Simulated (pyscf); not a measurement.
This saddle point was located with ωB97X-D3(BJ)/def2-SVP in PySCF.

```xyz
11

O      0.2576     2.1474     0.9021
Sn    -0.7230     0.4698     0.0772
O      0.6256     0.0099    -1.2833
O     -2.2249     1.0086    -1.0661
O     -0.6998    -1.1813     1.1433
H      0.5651     2.8886     0.3580
H      1.1478    -0.7538    -1.0060
H     -2.0525     0.7126    -1.9709
H     -1.2681    -1.1103     1.9208
H     -0.8479     2.0803     1.4587
H     -1.6629     1.4682     1.6109
```
Charge 0, spin multiplicity 1.

Surface: singlet, charge 0. Lowest wavenumbers (cm⁻¹): 1404i, 87, 116, 168, 191.

Question: Which two sides does it connect, and which bonds change?

Answer: HO–Sn(OH)(OH)–OH + H₂ ⇌ H₂O + HO–SnH(OH)–OH, a four-centre exchange read from left to right: O–Sn, H–H broken and H–O, H–Sn formed. At ωB97M-D3(BJ)/def2-TZVP it lies +29.6 kcal/mol from the left side and +29.1 kcal/mol from the right (each side as separated species at their lowest minima found). On the product side the descent ends in an adduct with a O–Sn contact (not fully relaxed), 13.8 kcal/mol under the separated species and 41.4 kcal/mol under the saddle at ωB97X-D3(BJ)/def2-TZVP. What is counted as broken (O–Sn) persists as a longer contact in the product adduct; parting that adduct is a step of its own. At the saddle there is also a short H–Sn contact that neither side keeps. One saddle was located; it need not be the lowest between these sides. Elements past Kr carry the def2 core potentials, without spin-orbit coupling.
